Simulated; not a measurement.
**HBN, doublet along the angle N2-B1-H3**

Starting geometry (PBE0/def2-TZVP stationary point for this spin, not checked as a minimum):

```yaml
atoms:
  - { symbol: B, position_ang: [0.0000, 0.0000, 0.0439] }
  - { symbol: N, position_ang: [0.0000, 0.0000, -1.2617] }
  - { symbol: H, position_ang: [0.0000, 0.0000, 1.2178] }
```

From there the angle named below is changed in its plane at fixed bond lengths, both arms turning rigidly about the middle atom; atoms are numbered as listed. Energies are in eV, counted from the starting geometry at the same level.

Basis 6-31G. Only valence electrons are correlated (noble-gas cores frozen). R marks a restricted (for open shells ROHF) determinant, U an unrestricted one.

Unrestricted rows (U) aren't spin-pure: their determinants' ⟨S²⟩ exceeds S(S+1) by up to 0.19, so they mix in states of higher spin. Coupled cluster chose its determinant by trial CCSD, here up to 0.27 eV above the lowest Hartree–Fock solution of its kind, and MP2 stands on that determinant too.

Full CI is exact within this basis and frozen core; it isn't the basis-set limit. The frozen core follows each run's orbitals, which can shift R against U totals by a few meV.

| angle N2-B1-H3 (°) | full CI | unpaired electrons (full CI) | error UMP2 | error RCCSD | error BCCD(T) | error UCCSDT | error RCCSDT(Q) | error UCCSDT(Q) |
| --- | --- | --- | --- | --- | --- | --- | --- | --- |
| 72.5 | 1.491 | 1.12 | 0.173 | 0.097 | 0.017 | 0.010 | -0.001 | -0.002 |
| 88.4 | 1.360 | 1.15 | 0.456 | 0.114 | 0.030 | 0.011 | -0.006 | -0.006 |
| 107.8 | 0.899 | 1.14 | 0.407 | 0.109 | 0.021 | 0.002 | 0.000 | -0.014 |
| 124.9 | 0.505 | 1.11 | 0.038 | 0.072 | 0.013 | -0.003 | 0.001 | -0.011 |
| 142.9 | 0.212 | 1.09 | 0.047 | 0.035 | 0.007 | -0.004 | 0.000 | -0.008 |
| 157.2 | 0.075 | 1.07 | 0.024 | 0.013 | 0.003 | -0.002 | 0.000 | -0.004 |
| 180.0 | 0.000 | 1.07 | 0.000 | 0.000 | 0.000 | 0.000 | 0.000 | 0.000 |

Unpaired electrons are Σ n²(2−n)² over natural occupations. Errors are those of relative energies. In total energy the starting point itself misses full CI by: UMP2 0.714, RCCSD 0.166, BCCD(T) 0.041, UCCSDT 0.013, RCCSDT(Q) 0.001, UCCSDT(Q) -0.001 eV.

Spread of the error over the points with a reference, to 180.0 ° (largest less smallest): RCCSDT(Q) 0.007, UCCSDT(Q) 0.014, UCCSDT 0.014, BCCD(T) 0.030, RCCSD 0.114, UMP2 0.456 eV.

Timing: 161 timed runs behind this (inputs of 3 atoms) needed 0.15 s to 2.5 min of wall time each (median 0.9 s), on one thread of Intel Xeon Platinum 8488C. For example: PBE0/6-31G (7 runs), 0.3 to 0.57 s each; PBE/6-31G (7 runs), 0.27 to 0.78 s each; BCCD(T)/6-31G (7 runs), 0.6 to 1.2 s each; CCSD(T)/6-31G (14 runs), 0.54 to 1.7 s each; CCSDT(Q)/6-31G (14 runs), 2.6 to 3.8 s each; CCSDTQ/6-31G (7 runs), 27 to 40 s each. Launch command: `dft run in.yaml --threads 1 --pin off --events-out ev --progress --plain --max-ram 2393MiB`. The times give a sense of scale, and aren't a controlled comparison. The hosts were shared with other jobs. The program was a development build.
